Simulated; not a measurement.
The input, for the program:

```yaml
crystal:
  periodic: [false, false, false]
  atoms:
    - {symbol: Ta, position_ang: [0.000000, 0.000000, 0.000000]}
    - {symbol: Cl, position_ang: [0.000000, 0.000000, 2.875200]}
basis:
  gaussian: {orbitals: def2-SVPD}
magnetization: {spin_polarized: false, initial_magnetization: 8}
correlation: {method: sc_nevpt2, electrons: valence, active_space: {window: {electrons: 10, orbitals: 10}, states: [{multiplicity: 9, irrep: E1u, weights: [1]}]}}
scf: {lower_state_search: off}
```

```sh
$ dft run in.yaml --threads 1 --pin off --events-out ev --progress --plain --max-ram 2393MiB
```

(1) How does this run end?

Results:

(1) Stopped by an error. The input was made wrong on purpose (irrep not in the group), so the run isn't a sound calculation of what was asked.
```
these checks for a lower state are left out or cut short: stability, starts, cluster_reference, orbital_swaps, neighbouring_geometries, increment
988 factors; integrals over basis functions are off by at most 1.5e-7 eV
mean field evaluation 1: about -14014.8796 eV, gradient 3.1e1 eV
mean field evaluation 2: about -14015.0143 eV, gradient 3.1e1 eV
mean field evaluation 4: about -14017.8827 eV, gradient 2.2e1 eV
mean field evaluation 8: about -14020.1080 eV, gradient 1.9e0 eV
mean field evaluation 16: about -14021.0074 eV, gradient 2.8e0 eV
mean field -14021.14963732 eV, -515.2677452950 hartree, gradient 9.0e-6 eV, S^2 20.000000; 0 other end points of the search recorded, 0 dependent functions left out
reference -14021.14963732 eV, -515.2677452950 hartree; 19, 11 occupied and 43, 51 virtual orbitals, 988 factors
Error: the irrep E1u is not accepted for these orbitals, which take A1, B1, B2, A2, or 1 to 4
```

Run time: the run behind this (2 atoms in its input) lasted 0.81 s of wall time on one thread of Arm Neoverse V2. The host was shared, so the time is rough. The program was a development build.
